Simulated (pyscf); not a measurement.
A first-order saddle from PySCF, ωB97X-D3(BJ)/def2-SVP:

```
C
C 1 1.2661
H 2 1.0802 1 170.94
H 1 1.0936 2 141.92 3 -179.81
F 1 1.4251 4 110.58 2 -179.98
F 5 1.8525 1 125.63 4 0.19
```

Surface: singlet (spin-restricted), charge 0. Lowest wavenumbers (cm⁻¹): 178i, 124, 270, 436, 609.

Task: Which two sides does it connect, and which bonds change?

Result: HC≡CH + F–F ⇌ HC≡C–F + HF, an exchange of H for F, read from left to right: C–H, F–F broken and C–F, F–H formed. The changes are not simultaneous: at the saddle F–F is stretched and C–F largely formed, while C–H is still intact and breaks only on the way down to the right side. At ωB97M-D3(BJ)/def2-TZVP it lies +1.36 eV from the left side and +5.45 eV from the right (each side as separated species at their lowest minima found). One saddle was located; it need not be the lowest between these sides. The saddle and the descent from it were computed with a restricted solution, which is unstable here towards spin polarisation. Biradical character is therefore likely: a spin-polarised treatment could shift the saddle, lower its energy or lead to separate radicals instead.
